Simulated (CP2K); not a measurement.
# HO2 (SMILES [O]O) at UPade/SZV-MOLOPT-SR-GTH (core potential), part 2 of 2

CP2K 2026.2. The steps go on from the part before.

## Step 3: The singlet anion

The input, mol.inp:

```
&GLOBAL
  PROJECT mol
  RUN_TYPE ENERGY
  PRINT_LEVEL MEDIUM
&END GLOBAL
&FORCE_EVAL
  METHOD QS
  &DFT
    BASIS_SET_FILE_NAME BASIS_MOLOPT
    POTENTIAL_FILE_NAME GTH_POTENTIALS
    CHARGE -1
    MULTIPLICITY 1
    &QS
      METHOD GPW
      EPS_DEFAULT 1.0E-10
    &END QS
    &MGRID
      CUTOFF 400
      REL_CUTOFF 50
      NGRIDS 4
    &END MGRID
    &POISSON
      PERIODIC NONE
      POISSON_SOLVER WAVELET
    &END POISSON
    &SCF
      SCF_GUESS ATOMIC
      EPS_SCF 1.0E-06
      MAX_SCF 100
      ADDED_MOS 5
      &DIAGONALIZATION
        ALGORITHM STANDARD
      &END DIAGONALIZATION
      &MIXING
        METHOD DIRECT_P_MIXING
        ALPHA 0.4
      &END MIXING
    &END SCF
    &XC
      &XC_FUNCTIONAL PADE
      &END XC_FUNCTIONAL
    &END XC
    &PRINT
      &MOMENTS
        PERIODIC F
        REFERENCE COM
        MAX_MOMENT 1
      &END MOMENTS
      &MO ON
        ENERGIES T
        OCCUPATION_NUMBERS T
        NDIGITS 6
        &EACH
          QS_SCF 0
        &END EACH
        ADD_LAST NUMERIC
      &END MO
      &HIRSHFELD OFF
      &END HIRSHFELD
    &END PRINT
  &END DFT
  &SUBSYS
    &CELL
      ABC [angstrom] 11.5 11.5 11.5
      PERIODIC NONE
    &END CELL
    &COORD
      O      5.272580     6.512250     5.617025
      O      5.383190     5.210900     5.533235
      H      6.227420     4.987750     5.966765
    &END COORD
    &KIND O
      BASIS_SET SZV-MOLOPT-SR-GTH-q6
      POTENTIAL GTH-PADE-q6
    &END KIND
    &KIND H
      BASIS_SET SZV-MOLOPT-SR-GTH-q1
      POTENTIAL GTH-PADE-q1
    &END KIND
  &END SUBSYS
&END FORCE_EVAL
```

Launch:

```console
$ OMP_NUM_THREADS=1 cp2k.psmp -i mol.inp -o mol.out
```

What it wrote:

```text
CP2K| version string:                                       CP2K version 2026.2
 CP2K| Input file name                                                   mol.inp

 GLOBAL| Basis set file name                                        BASIS_MOLOPT
 GLOBAL| Potential file name                                      GTH_POTENTIALS
 GLOBAL| Coordinate file name                                      __STD_INPUT__
 GLOBAL| Method name                                                        CP2K
 GLOBAL| Project name                                                        mol
 GLOBAL| Run type                                                         ENERGY
 GLOBAL| FFT library                                                       FFTW3
 GLOBAL| Diagonalization library                                       ScaLAPACK
 GLOBAL| Global print level                                               MEDIUM
 GLOBAL| Total number of message passing processes                             1
 GLOBAL| Number of threads for this process                                    1
 GLOBAL| CPU model name                                                  UNKNOWN

 CELL| Volume [angstrom^3]:                                          1520.875000
 CELL| Vector a [angstrom]:      11.500     0.000     0.000   |a| =    11.500000
 CELL| Vector b [angstrom]:       0.000    11.500     0.000   |b| =    11.500000
 CELL| Vector c [angstrom]:       0.000     0.000    11.500   |c| =    11.500000
 CELL| Angle (b,c), alpha [degree]:                                    90.000000
 CELL| Angle (a,c), beta  [degree]:                                    90.000000
 CELL| Angle (a,b), gamma [degree]:                                    90.000000
 CELL| Numerically orthorhombic:                                             YES
 CELL| Periodicity                                                          NONE

 GENERATE|  Preliminary Number of Bonds generated:                             0
 GENERATE|  Achieved consistency in connectivity generation.

 *** WARNING in qs_environment.F:2210 :: More added MOs requested than     ***
 *** available. The full set of unoccupied MOs will be used. Use           ***
 *** 'ADDED_MOS -1' to always use all available MOs and to get rid of this ***
 *** warning.                                                              ***

 DFT| Spin restricted Kohn-Sham (RKS) calculation                            RKS
 DFT| Multiplicity                                                             1
 DFT| Number of spin states                                                    1
 DFT| Charge                                                                  -1
 DFT| Self-interaction correction (SIC)                                       NO
 DFT| Cutoffs: density                                              1.000000E-10
 DFT|          gradient                                             1.000000E-10
 DFT|          tau                                                  1.000000E-10
 DFT|          cutoff_smoothing_range                               0.000000E+00
 DFT| XC density smoothing                                                  NONE
 DFT| XC derivatives                                                          PW

 FUNCTIONAL| PADE:

 QS| Method:                                                                 GPW
 QS| Density plane wave grid type                        NON-SPHERICAL FULLSPACE
 QS| Number of grid levels:                                                    4
 QS| Density cutoff [a.u.]:                                                200.0
 QS| Multi grid cutoff [a.u.]: 1) grid level                               200.0
 QS|                           2) grid level                                66.7
 QS|                           3) grid level                                22.2
 QS|                           4) grid level                                 7.4
 QS| Grid level progression factor:                                          3.0
 QS| Relative density cutoff [a.u.]:                                        25.0
 QS| Interaction thresholds: eps_pgf_orb:                                1.0E-05
 QS|                         eps_filter_matrix:                          0.0E+00
 QS|                         eps_core_charge:                            1.0E-12
 QS|                         eps_rho_gspace:                             1.0E-10
 QS|                         eps_rho_rspace:                             1.0E-10
 QS|                         eps_gvg_rspace:                             1.0E-05
 QS|                         eps_ppl:                                    1.0E-02
 QS|                         eps_ppnl:                                   1.0E-07

 ATOMIC KIND INFORMATION

  1. Atomic kind: O                                     Number of atoms:       2

     Orbital Basis Set                                      SZV-MOLOPT-SR-GTH-q6

       Number of orbital shell sets:                                           1
       Number of orbital shells:                                               2
       Number of primitive Cartesian functions:                                5
       Number of Cartesian basis functions:                                    4
       Number of spherical basis functions:                                    4
       Norm type:                                                              2

       Atomic covalent radius [Angstrom]:                                  0.730

       Atomic van der Waals radius [Angstrom]:                             1.520

     GTH Potential information for                                   GTH-PADE-q6
       Gaussian exponent of the core charge distribution:               8.154466
       Electronic configuration (s p d ...):                               2   4

  2. Atomic kind: H                                     Number of atoms:       1

     Orbital Basis Set                                      SZV-MOLOPT-SR-GTH-q1

       Number of orbital shell sets:                                           1
       Number of orbital shells:                                               1
       Number of primitive Cartesian functions:                                5
       Number of Cartesian basis functions:                                    1
       Number of spherical basis functions:                                    1
       Norm type:                                                              2

       Atomic covalent radius [Angstrom]:                                  0.320

       Atomic van der Waals radius [Angstrom]:                             1.090

     GTH Potential information for                                   GTH-PADE-q1
       Gaussian exponent of the core charge distribution:              12.500000
       Electronic configuration (s p d ...):                                   1

 MOLECULE KIND INFORMATION

 All atoms are their own molecule, skipping detailed information

 TOTAL NUMBERS AND MAXIMUM NUMBERS

  Total number of            - Atomic kinds:                                   2
                             - Atoms:                                          3
                             - Shell sets:                                     3
                             - Shells:                                         5
                             - Primitive Cartesian functions:                 15
                             - Cartesian basis functions:                      9
                             - Spherical basis functions:                      9

  Maximum angular momentum of- Orbital basis functions:                        1
                             - Local part of the GTH pseudopotential:          2
                             - Non-local part of the GTH pseudopotential:      0

 MODULE QUICKSTEP: ATOMIC COORDINATES IN ANGSTROM

   Atom Kind Element         X             Y             Z       Z(eff)     Mass
      1    1 O     8      5.272580      6.512250      5.617025   6.0000  15.9994
      2    1 O     8      5.383190      5.210900      5.533235   6.0000  15.9994
      3    2 H     1      6.227420      4.987750      5.966765   1.0000   1.0079

 SCF PARAMETERS         Density guess:                                    ATOMIC
                        --------------------------------------------------------
                        max_scf:                                             100
                        max_scf_history:                                       0
                        max_diis:                                              4
                        --------------------------------------------------------
                        eps_scf:                                        1.00E-06
                        eps_scf_history:                                0.00E+00
                        eps_diis:                                       1.00E-01
                        eps_eigval:                                     1.00E-05
                        --------------------------------------------------------
                        level_shift [a.u.]:                             0.000000
                        added MOs                                         2    0
                        --------------------------------------------------------
                        Mixing method:                           DIRECT_P_MIXING
                        --------------------------------------------------------
                        No outer SCF

 PW_GRID| Information for grid number                                          1
 PW_GRID| Cutoff [a.u.]                                                    200.0
 PW_GRID| spherical cutoff:                                                   NO
 PW_GRID|   Bounds   1            -72      71                Points:         144
 PW_GRID|   Bounds   2            -72      71                Points:         144
 PW_GRID|   Bounds   3            -72      71                Points:         144
 PW_GRID| Volume element (a.u.^3)  0.3437E-02     Volume (a.u.^3)     10263.3734
 PW_GRID| Grid span                                                    FULLSPACE
 [... coarser grids ...]

 POISSON| Solver                                                         WAVELET
 POISSON| Wavelet| Scaling function                                           40
 POISSON| Periodicity                                                       NONE

 Extrapolation method: initial_guess

 Atomic guess: The first density matrix is obtained in terms of atomic orbitals
               and electronic configurations assigned to each atomic kind

 [... atomic calculations of the guess ...]

 Re-scaling the density matrix to get the right number of electrons
                  # Electrons              Trace(P)               Scaling factor
                           14                13.000                        1.077

 Number of electrons:                                                         14
 Number of occupied orbitals:                                                  7
 Number of molecular orbitals:                                                 9

 Number of orbital functions:                                                  9
 Number of independent orbital functions:                                      9

 SCF WAVEFUNCTION OPTIMIZATION

  Step     Update method      Time    Convergence         Total energy    Change
  ------------------------------------------------------------------------------
     1 P_Mix/Diag. 0.40E+00    1.5     0.75482930       -32.7087529269 -3.27E+01
     2 P_Mix/Diag. 0.40E+00    1.1     0.52899907       -32.5517837877  1.57E-01
     3 P_Mix/Diag. 0.40E+00    1.1     0.37594699       -32.4364269607  1.15E-01
     4 P_Mix/Diag. 0.40E+00    1.1     0.24118694       -32.3618641479  7.46E-02
     5 P_Mix/Diag. 0.40E+00    1.1     0.14883640       -32.3155834090  4.63E-02
     6 P_Mix/Diag. 0.40E+00    1.1     0.09030799       -32.2873327170  2.83E-02
     7 DIIS/Diag.  0.13E-02    1.1     0.05417147       -32.2702241600  1.71E-02
     8 DIIS/Diag.  0.13E-03    1.1     0.00026468       -32.2443577976  2.59E-02
     9 DIIS/Diag.  0.12E-03    1.1     0.00015183       -32.2443578059 -8.30E-09
    10 DIIS/Diag.  0.38E-04    1.1     0.00003393       -32.2443578140 -8.12E-09
    11 DIIS/Diag.  0.63E-06    1.1     0.00000117       -32.2443578150 -1.00E-09
    12 DIIS/Diag.  0.35E-06    1.1     0.00000027       -32.2443578150 -5.33E-13

  *** SCF run converged in    12 steps ***

  Electronic density on regular grids:        -13.9999999999        0.0000000001
  Core density on regular grids:               12.9999999997       -0.0000000003
  Total charge density on r-space grids:       -1.0000000002
  Total charge density g-space grids:          -1.0000000002

  Overlap energy of the core charge distribution:               0.00000002322144
  Self energy of the core charge distribution:                -83.43435921522151
  Core Hamiltonian energy:                                     25.91899263935327
  Hartree energy:                                              33.02543211178368
  Exchange-correlation energy:                                 -7.75442337412052

  Total energy:                                               -32.24435781498363

 MO| EIGENVALUES AND OCCUPATION NUMBERS
 MO|
 MO|  Index      Eigenvalue [a.u.]        Eigenvalue [eV]             Occupation
 MO|      1              -0.642389             -17.480301               2.000000
 MO|      2              -0.295978              -8.053977               2.000000
 MO|      3              -0.035591              -0.968477               2.000000
 MO|      4               0.052152               1.419132               2.000000
 MO|      5               0.084157               2.290035               2.000000
 MO|      6               0.307844               8.376871               2.000000
 MO|      7               0.342694               9.325184               2.000000
 MO|      8               0.591364              16.091833               0.000000
 MO|      9               0.637428              17.345296               0.000000
 MO| Sum:                                                              14.000000
 MO| E(Fermi):            0.342694 a.u.          9.325184 eV
 MO| Band gap:            0.248670 a.u.          6.766649 eV

 !-----------------------------------------------------------------------------!
                     Mulliken Population Analysis

 #  Atom  Element  Kind  Atomic population                           Net charge
       1     O        1          6.711659                             -0.711659
       2     O        1          6.542459                             -0.542459
       3     H        2          0.745882                              0.254118
 # Total charge                             14.000000                 -1.000000

 !-----------------------------------------------------------------------------!

 ELECTRIC/MAGNETIC MOMENTS
  Reference Point [Bohr]             10.12015327     11.02634536     10.55806906
  Charges
    Electronic=    -14.00000000    Core=    13.00000000    Total=    -1.00000000
  Dipoles are based on the traditional operator.
  Dipole moment [Debye]
    X=  0.1526299E+01 Y= -0.1759237E+01 Z=  0.6339819E+00  Total=      2.4138013

 ENERGY| Total FORCE_EVAL ( QS ) energy [hartree]            -32.244357814983630

 MEMORY| Estimated peak process memory [MiB]                                 893

 -------------------------------------------------------------------------------
 ----                             MULTIGRID INFO                            ----
 -------------------------------------------------------------------------------
 count for grid        1:            711          cutoff [a.u.]          200.00
 count for grid        2:            208          cutoff [a.u.]           66.67
 count for grid        3:            148          cutoff [a.u.]           22.22
 count for grid        4:             39          cutoff [a.u.]            7.41
 total gridlevel count  :           1106

 -------------------------------------------------------------------------------
 -                                                                             -
 -                                T I M I N G                                  -
 -                                                                             -
 -------------------------------------------------------------------------------
 SUBROUTINE                       CALLS  ASD         SELF TIME        TOTAL TIME
                                MAXIMUM       AVERAGE  MAXIMUM  AVERAGE  MAXIMUM
 CP2K                                 1  1.0    0.148    0.148   14.866   14.866
 qs_energies                          1  2.0    0.000    0.000   14.124   14.124
 scf_env_do_scf                       1  3.0    0.000    0.000   13.660   13.660
 scf_env_do_scf_inner_loop           12  4.0    0.001    0.001   13.660   13.660
 qs_ks_update_qs_env                 12  5.0    0.000    0.000   10.761   10.761
 rebuild_ks_matrix                   12  6.0    0.000    0.000   10.761   10.761
 qs_ks_build_kohn_sham_matrix        12  7.0    0.001    0.001   10.761   10.761
 fft_wrap_pw1pw2                    150  9.1    0.002    0.002    8.170    8.170
 fft_wrap_pw1pw2_200                 75  9.8    1.081    1.081    7.834    7.834
 pw_poisson_solve                    12  8.0    0.536    0.536    7.499    7.499
 fft3d_s                            151 11.0    4.276    4.276    4.286    4.286
 qs_rho_update_rho_low               13  5.0    0.000    0.000    3.179    3.179
 calculate_rho_elec                  13  6.0    0.112    0.112    3.179    3.179
 density_rs2pw                       13  7.0    0.001    0.001    3.010    3.010
 ps_wavelet_solve                    12  9.0    2.856    2.856    2.908    2.908
 -------------------------------------------------------------------------------

 -------------------------------------------------------------------------------
```

Wall time 15 s (1 thread of Arm Neoverse V2, shared host); peak memory 0.96 GiB.

## Step 4: Outcome

What follows sums up all 2 parts.

Level: UPade/SZV-MOLOPT-SR-GTH (core potential).

| quantity | value |
| --- | --- |
| doublet HO2: total energy | -32.31949 Eh |
| doublet HO2: dipole moment | 2.59 D |
| doublet HO2: HOMO energy (highest over α and β) | -5.97 eV |
| doublet HO2: LUMO energy (lowest over α and β) | -5.03 eV |
| doublet HO2: ⟨S²⟩ | 0.750 |
| singlet anion: total energy | -32.24436 Eh |
| singlet anion: HOMO energy | 9.33 eV |
| singlet anion: LUMO energy | 16.09 eV |
| singlet anion: HOMO–LUMO gap (to an unbound level, set by the basis) | 6.77 eV |
| vertical electron affinity (to the singlet anion) | -2.044 eV |

In words: The anion lies 2.04 eV (47 kcal/mol) above the neutral: the electron isn't bound at this level, and such a value depends on the basis. Without diffuse functions anions come out too high. In a minimal basis such a difference can be off by several eV, whatever the method. The HOMO (singlet anion) lies at positive energy, 9.33 eV; only total energies tell whether the electron is bound.
